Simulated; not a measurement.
Ideal-gas functions of H3OSSi (`O[SiH2][S]`) radical at 298.15 K and 1 bar, from a frequency run at PBE0-D4/def2-TZVP.

Molar mass 79.18 g/mol, point group C1 (symmetry number 1), electronic degeneracy 2, moments of inertia 24.024, 129.264, 146.532 u Å². Harmonic wavenumbers (cm⁻¹, unscaled): 191, 285, 435, 504, 684, 822, 880, 907, 932, 2184, 2254, 3916.

Use S(trans) = R[1.5 ln M + 2.5 ln T − 1.1517]; rotational temperatures θ = 24.2544 K / I; S(rot) = R[ln(√π/σ · √(T³/θAθBθC)) + 1.5]; for each mode x = 1.438777 ν̃/T, S = R[x/(eˣ − 1) − ln(1 − e⁻ˣ)] and H = RT x/(eˣ − 1); 1 cm⁻¹ = 0.0119627 kJ/mol; R = 8.31446 J/(mol·K).

Question: By hand: the entropy, in J/(mol·K).

Answer: Translation 163.4. Rotation: θ = 1.0096, 0.1876, 0.1655 K, giving 102.7. Vibration, mode by mode: 9.28, 6.29, 3.52, 2.71, 1.36, 0.80, 0.63, 0.57, 0.51, 0.00, 0.00, 0.00, in all 25.7. Electronic 5.8. Sum 297.6 J/(mol·K).

Question: By hand: H − E and G − E in kJ/mol, counted from the electronic energy.

Answer: Zero-point energy ½ × 13994 × 0.0119627 = 83.7; thermal vibration 4.9; translation, rotation and pV give 4 RT = 9.9. H − E = 98.5 kJ/mol, and G − E = 98.5 − 298.15 × 297.6/1000 = 9.8 kJ/mol.

Vibration gives 9 % of the entropy. The sum counts one conformer and one mirror image; others add a mixing term.

Wall times of runs on this molecule (6 atoms): PBE0-D4/def2-TZVP relaxation, 41 s; PBE0-D4/def2-TZVP vibrational analysis, 61 s. They ran on 2 threads (processor not recorded). The program was a development build.
